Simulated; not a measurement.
C2H4OS can be A, `C1OCS1`, or B, `O=S1CC1`.

Program: an electronic-structure code. Geometries: PBE0-D4/def2-TZVP. ΔE: electronic, gas phase. CBS: MP2 limit from def2 TZ/QZ plus the TZ coupled-cluster correction, frozen cores. This one scheme is used for every species. DFT in def2-TZVPP.

Which is lower in electronic energy at CCSD(T)/CBS, and by how much? (Best estimate.)

Computed: A, by 7.3 kJ/mol.

Give E(B) − E(A) in kJ/mol with B2PLYP, MP2/def2-TZVPP, HF/def2-TZVPP, CCSD/def2-TZVPP, r2SCAN-D4, BLYP-D4, CCSD(T)/def2-TZVPP. (Estimate.)

The calculation gave: B2PLYP 3.1, MP2/def2-TZVPP 2.6, HF/def2-TZVPP 49.8, CCSD/def2-TZVPP 27.7, r2SCAN-D4 -16.2, BLYP-D4 -8.4, CCSD(T)/def2-TZVPP 19.5. The order is the other way round with r2SCAN-D4, BLYP-D4.

Does the order hold for the free energy at 298.15 K (harmonic terms from PBE0-D4)? (Estimate.)

The calculation gave: Yes: G(B) − G(A) = +2.1 kJ/mol.

Largest T1 diagnostic: 0.017.

From PBE to PBE0 (25 % exact exchange), in def2-TZVPP and without D4, E(B) − E(A) moves by +16.9 kJ/mol. In def2-TZVPP, CCSD(T) changes the Hartree–Fock value by −30.3 kJ/mol (the triples alone add −8.2 kJ/mol) and MP2 changes it by −47.2 kJ/mol.

Wall-clock times of runs on species here (8 atoms): BLYP-D4/def2-TZVPP single point (2 runs), 1.4 to 2.1 s each; PBE0-D4/def2-TZVP vibrational analysis (2 runs), 35 to 83 s each. They ran on 2 threads of AMD EPYC 7R13 or Intel Xeon Platinum 8581C. The hosts were shared with other jobs. The program was a development build.
